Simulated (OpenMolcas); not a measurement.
# HNCO (isocyanic acid), step by step

Aim: the energy (singlet HNCO, HF/ANO-RCC-MB), then the excited states (singlet HNCO, CASSCF(8,8)/ANO-RCC-VDZ), then the excited states (singlet HNCO, CASPT2(8,8)/ANO-RCC-VDZ), then the energy (singlet HNCO, CASPT2(8,8)/ANO-RCC-VDZ) of CHNO. 

The calculation is run with OpenMolcas 26.06.

**1. The system as given**

The species is HNCO (4 atoms), meant as a singlet with charge 0. As SMILES, `N=C=O`. The coordinates come from a PBE0-D4/def2-TZVP relaxation.

Bond lengths: N1–C2 1.208 Å, C2–O3 1.161 Å, N1–H4 1.004 Å. Angles: N1–C2–O3 173.0°, C2–N1–H4 125.4°.

**2. The energy at HF/ANO-RCC-MB (DKH2) (run 1)**

Input file coord.xyz:

```xyz
4

N      0.505000    -0.390800    -0.422600
C     -0.462300     0.160800     0.046400
O     -1.461800     0.645200     0.383400
H      1.419000    -0.415200    -0.007200
```

Input file step1.input:

```
&GATEWAY
 Coord
 coord.xyz
 Basis
 ANO-RCC-MB
 Group
 NoSym

&SEWARD

&SCF
 PrOrbitals
 1 1
```

The run is started by

```console
$ export MOLCAS_MEM=1860
$ pymolcas step1.input > step1.log
```

Output:

```text
--- Start Module: gateway ---
[...]
--- Stop Module: gateway /rc=_RC_ALL_IS_WELL_ ---
--- Start Module: seward ---
[...]
      Basis functions           16
--- Stop Module: seward /rc=_RC_ALL_IS_WELL_ ---
[...]
--- Start Module: scf ---
[...]
       Convergence after  12 Iterations
[...]
::    Total SCF energy                               -167.5915405900
[...]
      Total spin, S                                     0.0000000000
[...]
      Total electronic charge=   22.000000
      Total            charge=   -0.000000
[...]
      Dipole Moment (debye):
      Origin of the operator (angstrom)=   -0.4750    0.1479    0.0178
                   X=  2.7652E+00               Y= -4.6190E-01               Z=  5.8560E-01           Total=  2.8640E+00
      Quadrupole Moment (debye*angstrom):
[...]
--- Stop Module: scf /rc=_RC_ALL_IS_WELL_ ---
[...]
```

Wall time 4.8 s (1 thread of AMD EPYC, shared host); peak memory 0.38 GiB.

**3. The vertical excitations at CASSCF(8,8)/ANO-RCC-VDZ (DKH2, 3 states averaged) (run 2)**

coord.xyz is that of step 2.

Input file step2.input:

```
* CHNO CASSCF

&GATEWAY
  Coord
  coord.xyz
  Basis
  ANO-RCC-MB
  Group
  NoSym

&SEWARD

&RASSCF
  FileOrb
  $CurrDir/step1.ScfOrb
  Spin
  1
  Nactel
  8 0 0
  Inactive
  7
  Ras2
  8
  CIRoot
  3 3 1
  OrbListing
  Nothing
>>> COPY $Project.RunFile RUNFIL1
>>> COPY $Project.RasOrb INPORB

&GATEWAY
  Coord
  coord.xyz
  Basis
  ANO-RCC-VDZ
  Group
  NoSym

&SEWARD
>>> COPY $Project.RunFile RUNFIL2

&EXPBAS

&RASSCF
  FileOrb
  $Project.ExpOrb
  Spin
  1
  Nactel
  8 0 0
  Inactive
  7
  Ras2
  8
  CIRoot
  3 3 1
  OrbListing
  Nothing
```

The run is started by

```console
$ export MOLCAS_MEM=1860
$ pymolcas step2.input > step2.log
```

Output:

```text
--- Start Module: gateway ---
[...]
      Basis functions           16
[...]
      Number of active orbitals                  8
[...]
      Spin quantum number                      0.0
[...]
      Active orbitals                            8
[...]
      Number of CSFs                          1764
[...]
      Number of root(s) required                 3
[...]
      Convergence after 16 iterations
[...]
      Natural orbitals and occupation numbers for root  1
      sym 1:   1.976824   1.970860   1.928180   1.926927   0.097161   0.095263   0.003703   0.001083
      Natural orbitals and occupation numbers for root  2
      sym 1:   1.906308   1.988785   1.975413   1.019227   1.022896   0.079862   0.004639   0.002871
      Natural orbitals and occupation numbers for root  3
      sym 1:   1.946476   1.930718   1.412817   1.580626   0.650318   0.471331   0.005620   0.002094
      ************************************************************************************************************************
      *                                                    Final results                                                     *
[...]
::    RASSCF root number  1 Total energy:   -167.69990634
::    RASSCF root number  2 Total energy:   -167.46793237
::    RASSCF root number  3 Total energy:   -167.43266545
[...]
      Basis functions           29
[...]
      Convergence after 15 iterations
[...]
      Natural orbitals and occupation numbers for root  1
      sym 1:   1.977036   1.966103   1.938067   1.943132   0.083051   0.079747   0.009933   0.002931
      Natural orbitals and occupation numbers for root  2
      sym 1:   1.911602   1.985047   1.970791   1.013862   1.018019   0.076774   0.011468   0.012438
      Natural orbitals and occupation numbers for root  3
      sym 1:   1.953102   1.922403   1.347126   1.646412   0.713050   0.400277   0.007329   0.010301
      ************************************************************************************************************************
      *                                                    Final results                                                     *
[...]
::    RASSCF root number  1 Total energy:   -167.90876829
::    RASSCF root number  2 Total energy:   -167.68069800
::    RASSCF root number  3 Total energy:   -167.63150434
[...]
      Total electronic charge=   22.000000
      Total            charge=   -0.000000
[...]
      Dipole Moment (debye):
      Origin of the operator (angstrom)=   -0.4750    0.1479    0.0178
                   X=  2.3538E+00               Y= -5.5723E-01               Z=  2.1540E-01           Total=  2.4284E+00
      Quadrupole Moment (debye*angstrom):
[...]
```

Wall time 17 s (1 thread of AMD EPYC, shared host); peak memory 0.38 GiB.

The roots found:

```csv
excited state,energy (eV)
1,6.206
2,7.545
```

Run 3 isn't shown in full; the table further down has it.

**4. The distorted shape: a single-point energy at CASPT2(8,8)/ANO-RCC-VDZ (DKH2, ipea shift 0.25 Eh, pt2 variant SS) (run 4)**

Input file step4.input:

```
>>> EXPORT MOLCAS_PRINT=2

&GATEWAY
 Coord
 4
 angstrom
 N        1.004714      -0.632982      -0.591088
 C        0.037414      -0.081382      -0.122088
 O       -1.461800       0.645200       0.383400
 H        1.918714      -0.657382      -0.175688
 Basis=ANO-RCC-VDZ
 Group=NoSym

&SEWARD

&RASSCF
 FileOrb=$CurrDir/step2.RasOrb
 Spin=1
 Nactel=8 0 0
 Inactive=7
 Ras2=8
 OrbListing=Nothing

&CASPT2
 Imaginary=0.2

&RASSI
 NrOfJobIphs=1 all
 IphNames
 JOBMIX
 EJob
```

The run is started by

```console
$ export MOLCAS_MEM=1860
$ pymolcas step4.input > step4.log
```

Output:

```text
--- Start Module: gateway ---
[...]
--- Stop Module: gateway /rc=_RC_ALL_IS_WELL_ ---
[...]
      Basis functions           29
[...]
      Number of active orbitals                  8
[...]
      Spin quantum number                      0.0
[...]
      Active orbitals                            8
[...]
      Number of CSFs                          1764
[...]
      Number of root(s) required                 1
[...]
      Convergence after 55 iterations
[...]
      printout of CI-coefficients larger than  0.05 for root  1
      energy=    -167.809368
      conf/sym  11111111     Coeff  Weight
             1  22220000   0.92954 0.86404
            18  22202000  -0.08795 0.00774
            23  22200020  -0.05932 0.00352
            38  2u2d2000   0.07726 0.00597
            41  2u2du0d0   0.07054 0.00498
            43  2u2d0020  -0.07441 0.00554
[...]
      Natural orbitals and occupation numbers for root  1
      sym 1:   1.929692   1.905980   1.947435   1.927030   0.109320   0.073013   0.093161   0.014369
      ************************************************************************************************************************
      *                                                    Final results                                                     *
[...]
::    RASSCF root number  1 Total energy:   -167.80936805
[...]
      Total electronic charge=   22.000000
      Total            charge=   -0.000000
[...]
      Dipole Moment (debye):
      Origin of the operator (angstrom)=   -0.1611   -0.0043   -0.0881
                   X=  4.9354E+00               Y= -1.5205E+00               Z= -1.5756E-01           Total=  5.1668E+00
      Quadrupole Moment (debye*angstrom):
[...]
--- Start Module: caspt2 ---
[...]
      E2 (Variational):          -0.1850659959
      Total energy:            -167.9944340426
[...]
      Reference weight:           0.93387
[...]
::    CASPT2 Root  1     Total energy:   -167.99443404
[...]
--- Stop Module: caspt2 /rc=_RC_ALL_IS_WELL_ ---
[...]
--- Start Module: rassi ---
[...]
 ###    WARNING: EJOB used when HEFF is available, possible                  ###
 ###    extra interaction between states is ignored!                         ###
 ###############################################################################
[...]
::    RASSI State    1     Total energy:    -167.99443404255456
[...]
  SPIN-FREE ENERGIES:
  (Shifted by EMIN (a.u.) =       -167.9944340426)
 SF State       Relative EMIN(au)   Rel lowest level(eV)    D:o, cm**(-1)
     1             0.0000000000        0.0000000000              0.0000
[...]
--- Stop Module: rassi /rc=_RC_ALL_IS_WELL_ ---
[...]
```

It took 15 s on 1 thread of AMD EPYC, shared host; peak memory 0.38 GiB.

**5. Overview of the runs**

```csv
run,level,task,active rule,partner,energy (Eh),dipole moment (D) of the reference,wall time
1,HF/ANO-RCC-MB (DKH2),energy,–,base,-167.591541,2.86,4.8 s
2,"CASSCF(8,8)/ANO-RCC-VDZ (DKH2, 3 states averaged)",excited,frontier window,base,-167.908768,2.63,17 s
3,"CASPT2(8,8)/ANO-RCC-VDZ (DKH2, ipea shift 0.25 Eh, pt2 variant MS, 3 states averaged)",excited,frontier window,base,-168.119808,2.63,14 s
4,"CASPT2(8,8)/ANO-RCC-VDZ (DKH2, ipea shift 0.25 Eh, pt2 variant SS)",energy,frontier window,C2–O3 1.74 Å,-167.994434,5.17,15 s
```

**6. What came out**

| quantity | value |
| --- | --- |
| distorted shape: total energy | -167.99443 Eh |
| distorted shape: dipole moment (CASSCF density) | 5.17 D |

What this shows: In run 1 the basis is minimal, so the values are rough. All runs together took 51 s, the longest 17 s.
